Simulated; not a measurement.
## Cuprite Ag₂O

Calculation: r²SCAN (PAW).

Run with plane-wave cutoff 600 eV, 12×12×12 k mesh, no spin polarisation, scalar-relativistic PAW data made under PBE.

Cell (measured lattice):

Ag2O is taken in the cubic space group Pn-3m, origin choice 1 (No. 224), Pearson symbol cP6. Lattice parameters: a = 4.7450 Å, b = 4.7450 Å, c = 4.7450 Å, α = 90.00°, β = 90.00°, γ = 90.00°. Ag on 4b sees 2 O at 2.055 Å (linear). O on 2a is surrounded by 4 Ag at 2.055 Å (tetrahedral). (Neighbours: up to the widest gap in distance over summed covalent radii, below 1.35, at either atom; cation-cation and far metal-metal contacts left out.)

```yaml
young_modulus: 0.4 GPa
poisson_ratio: 0.499
```

Note: the cell isn't this level's own, so it is under some stress, which shifts stiffness and frequencies.

Computed values are for the static lattice.

Computing time: very roughly 30 core-minutes.
